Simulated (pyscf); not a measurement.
Thermochemistry of product channels of H₃Si–O–InH₂ (SMILES [SiH3][O][InH2]) + HF (SMILES F) on the singlet surface, in kcal/mol, from CCSD(T)/def2-TZVPP + ΔMP2(QZVPP) energies (ideal gas, 1 atm, RRHO with modes under 100 cm⁻¹ raised to 100, one conformer, R ln 2 for chiral ones without a mode under 150 cm⁻¹). PySCF, gas phase, ωB97X-D3(BJ)/def2-SVP geometries. MP2 and CC: frozen core, UHF for open shells. ΔMP2 is the change of the MP2 total energy from the triple- to the quadruple-zeta basis.

```csv
products,ΔE,ΔH(298 K),ΔG(298 K),ΔG(600 K)
HO–InH₂ (SMILES [OH][InH2]) + F–SiH₃ (SMILES F[SiH3]),…,-4.0,-4.1,-4.0
F–InH₂ (SMILES [F][InH2]) + HO–SiH₃ (SMILES O[SiH3]),-2.2,-2.0,-2.7,-3.1
```

Question: Complete the blanks.

Answer: 
- HO–InH₂ (SMILES [OH][InH2]) + F–SiH₃ (SMILES F[SiH3]), ΔE: -4.2

These are energies of the channels, which say nothing of barriers. The CCSD(T) − MP2 part came from the unnamed code, without density fitting, on the same reference. The frozen core leaves the outer d or s,p core shells of the metals and heavy elements correlated in the MP2 and CC values, and def2-TZVPP describes them poorly, which can shift differences by a few kcal/mol. Elements past Kr carry the def2 core potentials, without spin-orbit coupling.
